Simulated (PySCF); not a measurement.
# Electronic absorption of 3-methyl-1,2-butadiene

Species: 3-methyl-1,2-butadiene, C₅H₈.
Geometry (GFN2-xTB, Å), atoms numbered from 1 in this order:
```xyz
13
C5H8 angstrom
C      2.3240    0.4274    0.4005
C      1.0689    0.1934    0.1817
C     -0.1917   -0.0367   -0.0354
C     -1.0655    0.9360   -0.7791
C     -0.8701   -1.2919    0.4412
H      2.6613    0.9428    1.2873
H      3.0926    0.1181   -0.2917
H     -0.5004    1.8124   -1.0852
H     -1.8930    1.2538   -0.1448
H     -1.4838    0.4594   -1.6655
H     -1.6916   -1.0393    1.1118
H     -0.1719   -1.9370    0.9685
H     -1.2831   -1.8380   -0.4071
```

Theory: TDDFT PBE0/def2-SVPD, vertical, gas phase, core orbitals frozen in the response in PySCF 2.14.0, density-fitted response routines.

Task: Predict the UV-vis stick spectrum at this level.

Result: 

```csv
state,E (eV),E (kJ/mol),λ (nm),f,symmetry,"main configurations (H = HOMO, L = LUMO)"
S1,5.65,546,219.3,0.0000,–,H→L (96%)
S2,6.46,623,192.1,0.0010,–,H→L+1 (98%)
S3,6.50,627,190.7,0.0000,–,H-1→L+2 (97%)
S4,7.12,687,174.2,0.061,B1 or B2,H-1→L+1 (93%)
S5,7.20,695,172.2,0.122,A1,"H→L+2 (73%), H-1→L (23%)"
S6,7.36,710,168.5,0.0018,–,H→L+3 (99%)
S7,7.76,749,159.8,0.0000,–,H→L+4 (98%)
S8,7.86,758,157.8,1.217,A1,"H-1→L (70%), H→L+2 (21%)"
```

Triplets (Tamm–Dancoff): T1 4.57 eV, H→L+2 (75%), H-1→L (19%); T2 4.86 eV, H-1→L (74%), H→L+2 (20%); T3 5.24 eV, H→L (96%).

The lowest singlet lies at 5.65 eV (219 nm, ultraviolet) and is dark (f under 0.0005); its leading configuration is HOMO→LUMO (96%). The most intense listed level is S8 at 7.86 eV (158 nm, f = 1.217), 2.20 eV above S1. It is the last of those listed, so stronger ones may follow. Löwdin shares by element: HOMO carbon 80% or more (atoms not listed hold the other 20%); LUMO carbon 70% or more, hydrogen 6% or more (atoms not listed hold the other 24%). Orbital energies (eV): HOMO-3 -10.68, HOMO-2 -10.16, HOMO-1 -7.52, HOMO -6.91, LUMO 0.58, LUMO+1 0.72, LUMO+2 0.79. The oscillator strengths of these states sum to 1.403; summed over the whole spectrum of an exact calculation they would give the number of electrons, 38 (Thomas–Reiche–Kuhn). Of the 8 states listed, 3 reach f = 0.01 and 3 stay under 0.0005. Symmetry labels in C2v follow from the direction of the transition dipole and are given only for states with f of 0.002 or more; B1 and B2 swap with the choice of axes. Singlets were solved by full linear response, triplets in the Tamm–Dancoff approximation.

The TDDFT PBE0/def2-SVPD run behind this (13 atoms in its input) needed 20 s on one thread (processor not recorded).
